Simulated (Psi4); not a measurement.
**One shape, several levels: doublet [C6H8]+**

Aim: a comparison of 3 runs (UBHLYP/6-31G*, UM06-2X/6-31G*, UPBE0/6-31G*) of doublet [C6H8]+. 

The calculation is run with Psi4 1.11.

1 further run of the same task is left out (set aside as unsound or not needed).

### 1 The structure to begin with

[C6H8]+: 14 atoms, total charge +1, spin state doublet. SMILES of the parent species: `CC=C=C=CC`. The shape is that of a PBE0-D4/def2-TZVP optimisation. That shape belongs to the parent species and isn't relaxed for this state.

Bond lengths: C1–C2 1.493 Å, C2–C3 1.314 Å, C3–C4 1.264 Å, C4–C5 1.314 Å, C5–C6 1.493 Å, C1–H7 1.095 Å, C1–H8 1.090 Å, C1–H9 1.095 Å, C2–H10 1.089 Å, C5–H11 1.089 Å, C6–H12 1.095 Å, C6–H13 1.095 Å, C6–H14 1.090 Å. Some angles: C1–C2–C3 124.7°, C2–C3–C4 179.8°, C3–C4–C5 179.8°, C4–C5–C6 124.7°, C1–C2–H10 117.1°, C3–C2–H10 118.2°, C2–C1–H7 110.7°, C2–C1–H8 111.4°, C2–C1–H9 110.7°, C4–C5–H11 118.2°.

### 2 Energy and gradient at UBHLYP/6-31G(d) (spherical functions) (run 1)

The input, c6h8.py:

```python
import psi4

psi4.set_memory(2200000000)
psi4.set_num_threads(1)
psi4.core.set_output_file('output.dat', False)

m = psi4.geometry("""
1 2
C      2.751990     0.646710     0.298930
C      1.919740    -0.574760     0.509220
C      0.624820    -0.643510     0.299360
C     -0.621200    -0.706280     0.096480
C     -1.916160    -0.768100    -0.115310
C     -2.754700     0.369300    -0.597000
H      3.542990     0.454950    -0.433430
H      2.147980     1.482550    -0.053250
H      3.247990     0.942290     1.229210
H      2.432070    -1.468470     0.862190
H     -2.423610    -1.713320     0.071340
H     -3.545420     0.600070     0.124330
H     -3.251290     0.112860    -1.538510
H     -2.155190     1.265720    -0.753570
units angstrom
symmetry c1
""")

psi4.set_options({
    'basis': '6-31G*',
    'reference': 'uks',
    'puream': True,
    'e_convergence': 1e-09,
    'd_convergence': 1e-08,
    'scf_type': 'pk',
    'dft_radial_points': 99,
    'dft_spherical_points': 590,
    'maxiter': 100,
})

e, wfn = psi4.gradient("bhhlyp", molecule=m, return_wfn=True)
psi4.oeprop(wfn, "MAYER_INDICES", "QUADRUPOLE", "DIPOLE")
print('gradient / Eh bohr^-1')
print(e.np.round(6))
print(f'energy = {wfn.energy():.10f} Eh')
```

On the command line:

```sh
python c6h8.py
```

output.dat:

```text
[...]
  Running in c1 symmetry.
[...]
  Nuclear repulsion =  191.198299632381037
[...]
  Multiplicity = 2
[...]
  Nalpha       = 22
  Nbeta        = 21
[...]
    Number of basis functions: 100
[...]
   @UKS iter   1:  -232.77900915205475   -5.19162e-01   4.79580e-03 ADIIS/DIIS
[...]
   @UKS iter  14:  -232.91441429910410   -3.95062e-12   6.37349e-09 DIIS
[...]
   @S^2 Observed:                7.921548747E-01
[...]
    Orbital Energies [Eh]
    ---------------------
    Alpha Occupied:
       1A    -10.861224     2A    -10.861216     3A    -10.838299
       4A    -10.836580     5A    -10.765085     6A    -10.765083
       7A     -1.165222     8A     -1.128694     9A     -1.030137
      10A     -0.970330    11A     -0.921425    12A     -0.792180
      13A     -0.777751    14A     -0.700608    15A     -0.689113
      16A     -0.685716    17A     -0.671948    18A     -0.626606
      19A     -0.626305    20A     -0.602821    21A     -0.517184
      22A     -0.506999
    Alpha Virtual:
      23A     -0.230345    24A     -0.132771    25A      0.000565
[...]
  @UKS Final Energy:  -232.91441429910410
   => Energetics <=
    Nuclear Repulsion Energy =            191.1982996323810369
    One-Electron Energy =                -681.0987632609003413
    Two-Electron Energy =                 275.2232873188383451
    DFT Exchange-Correlation Energy =     -18.2372379894231109
    Empirical Dispersion Energy =           0.0000000000000000
    VV10 Nonlocal Energy =                  0.0000000000000000
    Total Energy =                       -232.9144142991040951
[...]
  -Total Gradient:
     Atom            X                  Y                   Z
    ------   -----------------  -----------------  -----------------
       1        0.008461830038    -0.004587711070     0.002855296332
       2       -0.057749937690    -0.005401344273    -0.008672536402
       3        0.100311978081     0.004709863158     0.016434677487
       4       -0.100304872065    -0.005398255529    -0.016229087751
       5        0.057760553914     0.000421309355     0.010124420503
       6       -0.008442450606    -0.005443511985     0.000100662903
       7        0.001742944444     0.002992041526    -0.003286689834
       8       -0.002590786625     0.003158811514    -0.001385857921
       9        0.000884230190     0.004424282562     0.001579501794
      10        0.002175978582    -0.002615326108     0.001145107410
      11       -0.002160114078    -0.002829051514     0.000453560380
      12       -0.001760445069     0.004285668709     0.001150407079
[...]
```

Standard output:

```text
gradient / Eh bohr^-1
[[ 0.008462 -0.004588  0.002855]
 [-0.05775  -0.005401 -0.008673]
 [ 0.100312  0.00471   0.016435]
 [-0.100305 -0.005398 -0.016229]
 [ 0.057761  0.000421  0.010124]
 [-0.008442 -0.005444  0.000101]
 [ 0.001743  0.002992 -0.003287]
 [-0.002591  0.003159 -0.001386]
 [ 0.000884  0.004424  0.00158 ]
 [ 0.002176 -0.002615  0.001145]
 [-0.00216  -0.002829  0.000454]
 [-0.00176   0.004286  0.00115 ]
 [-0.000906  0.002864 -0.003722]
 [ 0.002577  0.003419 -0.000548]]
energy = -232.9144142991 Eh
```

Wall time 78 s (1 thread of Intel Xeon Platinum 8259CL at 2.50GHz (Skylake/Cascade Lake), shared host); peak memory 1.3 GiB.

### 3 A single-point energy at UM06-2X/6-31G(d) (spherical functions) (run 2)

The input, job.in:

```
memory 2200 mb

molecule {
  1 2
  C      2.751990     0.646710     0.298930
  C      1.919740    -0.574760     0.509220
  C      0.624820    -0.643510     0.299360
  C     -0.621200    -0.706280     0.096480
  C     -1.916160    -0.768100    -0.115310
  C     -2.754700     0.369300    -0.597000
  H      3.542990     0.454950    -0.433430
  H      2.147980     1.482550    -0.053250
  H      3.247990     0.942290     1.229210
  H      2.432070    -1.468470     0.862190
  H     -2.423610    -1.713320     0.071340
  H     -3.545420     0.600070     0.124330
  H     -3.251290     0.112860    -1.538510
  H     -2.155190     1.265720    -0.753570
  symmetry c1
  no_reorient
  no_com
}

set {
  reference uks
  puream true
  e_convergence 1e-09
  d_convergence 1e-08
  scf_type pk
  dft_radial_points 99
  dft_spherical_points 590
  maxiter 100
}

energy("m06-2x/6-31G*")
```

On the command line:

```sh
psi4 job.in job.out -n 1
```

job.out:

```text
[...]
  Running in c1 symmetry.
[...]
  Nuclear repulsion =  191.198299632381037
[...]
  Multiplicity = 2
[...]
  Nalpha       = 22
  Nbeta        = 21
[...]
    Number of basis functions: 100
[...]
   @UKS iter   1:  -232.79182297105262   -3.87783e-01   5.08955e-03 DIIS/ADIIS
[...]
   @UKS iter  13:  -232.93649892687472   -1.11129e-11   7.79116e-09 DIIS
[...]
   @S^2 Observed:                7.830101955E-01
[...]
    Orbital Energies [Eh]
    ---------------------
    Alpha Occupied:
       1A    -10.812498     2A    -10.812488     3A    -10.785728
       4A    -10.784193     5A    -10.719194     6A    -10.719191
       7A     -1.144785     8A     -1.109077     9A     -1.015095
      10A     -0.957607    11A     -0.904856    12A     -0.786443
      13A     -0.770758    14A     -0.698102    15A     -0.686772
      16A     -0.686693    17A     -0.671258    18A     -0.624638
      19A     -0.624024    20A     -0.606531    21A     -0.520851
      22A     -0.507725
    Alpha Virtual:
      23A     -0.234905    24A     -0.141116    25A     -0.009568
[...]
  @UKS Final Energy:  -232.93649892687472
   => Energetics <=
    Nuclear Repulsion Energy =            191.1982996323810369
    One-Electron Energy =                -681.1057796735242391
    Two-Electron Energy =                 273.8790440813569376
    DFT Exchange-Correlation Energy =     -16.9080629670884299
    Empirical Dispersion Energy =           0.0000000000000000
    VV10 Nonlocal Energy =                  0.0000000000000000
    Total Energy =                       -232.9364989268747195
[...]
 Multipole Moments:
 ------------------------------------------------------------------------------------
     Multipole            Electronic (a.u.)      Nuclear  (a.u.)        Total (a.u.)
 ------------------------------------------------------------------------------------
 L = 1.  Multiply by 2.5417464519 to convert [e a0] to [Debye]
 Dipole X            :         -0.0408843            0.0424432            0.0015589
 Dipole Y            :         15.2525291          -15.8419332           -0.5894041
 Dipole Z            :         -4.4726962            4.6456838            0.1729876
 Magnitude           :                                                    0.6142673
[...]
```

It took 2.2 min on 1 thread of Intel Xeon Platinum 8259CL at 2.50GHz (Skylake/Cascade Lake), shared host; peak memory 1.2 GiB.

### 4 Energy and gradient at UPBE0/6-31G(d) (spherical functions) (run 3)

The input, job.json:

```json
{
 "schema_name": "qcschema_input",
 "schema_version": 1,
 "molecule": {
  "schema_name": "qcschema_molecule",
  "schema_version": 2,
  "symbols": ["C", "C", "C", "C", "C", "C", "H", "H", "H", "H", "H", "H", "H", "H"],
  "geometry": [5.2005074, 1.22210478, 0.56489583, 3.62778283, -1.08613899, 0.96228634, 1.18073868, -1.21605766, 0.56570841, -1.17389787, -1.33467577, 0.18232078, -3.62101761, -1.45149864, -0.21790432, -5.20562856, 0.69787586, -1.1281665, 6.69528076, 0.8597309, -0.81906399, 4.05909392, 2.80161347, -0.10062792, 6.13781156, 1.78067003, 2.32287025, 4.59594622, -2.77500612, 1.62930297, -4.57995913, -3.23770556, 0.13481306, -6.6998728, 1.13396796, 0.23494965, -6.14404765, 0.21327449, -2.90736254, -4.07271885, 2.39186415, -1.42404092],
  "molecular_charge": 1,
  "molecular_multiplicity": 2,
  "fix_symmetry": "c1",
  "fix_com": true,
  "fix_orientation": true
 },
 "driver": "gradient",
 "model": {
  "method": "pbe0",
  "basis": "6-31G*"
 },
 "keywords": {
  "reference": "uks",
  "puream": true,
  "e_convergence": 1e-09,
  "d_convergence": 1e-08,
  "scf_type": "pk",
  "dft_radial_points": 99,
  "dft_spherical_points": 590,
  "maxiter": 100,
  "scf_properties": ["MAYER_INDICES", "LOWDIN_CHARGES", "WIBERG_LOWDIN_INDICES"]
 }
}
```

On the command line:

```sh
psi4 --qcschema job.json -n 1 --memory 2200MB
```

stdout:

```text
[...]
  Running in c1 symmetry.
[...]
  Nuclear repulsion =  191.198299645233533
[...]
  Multiplicity = 2
[...]
  Nalpha       = 22
  Nbeta        = 21
[...]
    Number of basis functions: 100
[...]
   @UKS iter   1:  -232.57062999989665   -2.93121e-01   6.08072e-03 ADIIS/DIIS
[...]
   @UKS iter  13:  -232.77261927239837   -3.43903e-12   5.38700e-09 DIIS
[...]
   @S^2 Observed:                7.710723297E-01
[...]
  @UKS Final Energy:  -232.77261927239837
   => Energetics <=
    Nuclear Repulsion Energy =            191.1982996452335328
    One-Electron Energy =                -681.2855590195322293
    Two-Electron Energy =                 283.8083169830337056
    DFT Exchange-Correlation Energy =     -26.4936768811333572
    Empirical Dispersion Energy =           0.0000000000000000
    VV10 Nonlocal Energy =                  0.0000000000000000
    Total Energy =                       -232.7726192723983445
[...]
 Multipole Moments:
 ------------------------------------------------------------------------------------
     Multipole            Electronic (a.u.)      Nuclear  (a.u.)        Total (a.u.)
 ------------------------------------------------------------------------------------
 L = 1.  Multiply by 2.5417464519 to convert [e a0] to [Debye]
 Dipole X            :         -0.0409905            0.0424433            0.0014528
 Dipole Y            :         15.2927536          -15.8419332           -0.5491796
 Dipole Z            :         -4.4844939            4.6456838            0.1611899
 Magnitude           :                                                    0.5723483
[...]
  -Total Gradient:
     Atom            X                  Y                   Z
    ------   -----------------  -----------------  -----------------
       1        0.014471865696     0.001455052110     0.002150107587
       2       -0.059993117042    -0.011666199613    -0.007234873095
       3        0.085070938385     0.003855460190     0.013978775608
       4       -0.085063335510    -0.004717654057    -0.013721680990
       5        0.060036251813    -0.005616513973     0.012296234776
       6       -0.014483097358    -0.000006048652    -0.002559159270
       7       -0.003339774502     0.003853026773     0.000260215856
       8        0.000455462406    -0.001339019418     0.000473522397
       9       -0.002705770480     0.002819304330    -0.003287921073
      10       -0.001307857612     0.002666486149    -0.001022173878
      11        0.001294722254     0.002803321035    -0.000581963111
      12        0.003321079226     0.003116513965    -0.002309006735
[...]
```

It took 80 s on 1 thread of Intel Xeon Platinum 8259CL at 2.50GHz (Skylake/Cascade Lake), shared host; peak memory 1.3 GiB.

### 5 The series

| run | level | task | energy (Eh) | HOMO energy (eV) | LUMO energy (eV) | ⟨S²⟩ | wall time |
| --- | --- | --- | --- | --- | --- | --- | --- |
| 1 | UBHLYP/6-31G* (spherical functions) | gradient | -232.914414 | -13.80 | -8.88 | 0.792 | 78 s |
| 2 | UM06-2X/6-31G* (spherical functions) | energy | -232.936499 | -13.82 | -9.08 | 0.783 | 2.2 min |
| 3 | UPBE0/6-31G* (spherical functions) | gradient | -232.772619 | -12.83 | -9.94 | 0.771 | 80 s |

### 6 Outcome

| quantity | value |
| --- | --- |
| run 3: total energy | -232.77262 Eh |
| run 3: HOMO energy (highest over α and β) | -12.83 eV |
| run 3: LUMO energy (lowest over α and β) | -9.94 eV |
| run 3: ⟨S²⟩ | 0.771 |
| run 3: largest force on an atom | 4.438 eV/Å |

In words: Totals of different functionals can't be ranked against each other. All runs together took 4.8 min, the longest 2.2 min.
